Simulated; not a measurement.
System: wurtzite ZnSe (metastable phase). Method: RPBE (plane waves, PAW).

Numerical settings: plane-wave cutoff 520 eV, 12×12×6 k mesh (along the axes of the cell as run), Fermi–Dirac smearing 0.01 eV, scalar-relativistic PAW data made under PBE.

Energies at three volumes about the minimum:

```tsv
V (Å³/atom)	E − E_lowest (meV/atom)
24.028	1.59
24.518	0.00
25.009	1.47
```

### Question
Fit a parabola by hand: where is the minimum, and what is the bulk modulus?

### Answer
Slopes: (0.00 − 1.59)/(24.518 − 24.028) = -3.245 and (1.47 − 0.00)/(25.009 − 24.518) = 2.994 meV/Å³. Curvature E″ = 2 × (2.994 − (-3.245))/(25.009 − 24.028) = 12.720 meV/Å⁶. From the middle of the first interval, the slope vanishes at V0 = 24.2730 − (-3.245)/12.720 = 24.528 Å³/atom. B = V0 E″ = 24.528 × 12.720 meV/Å³ × 0.1602 GPa per meV/Å³ = 50.0 GPa. The full Birch–Murnaghan fit to all volumes gives V0 = 24.518 Å³/atom and B0 = 49.9 GPa.

Shape and atoms are relaxed at each volume.

Note: the volume lies 9 % above that of the published cell; the bulk modulus comes from volumes at which shape and atoms were relaxed.
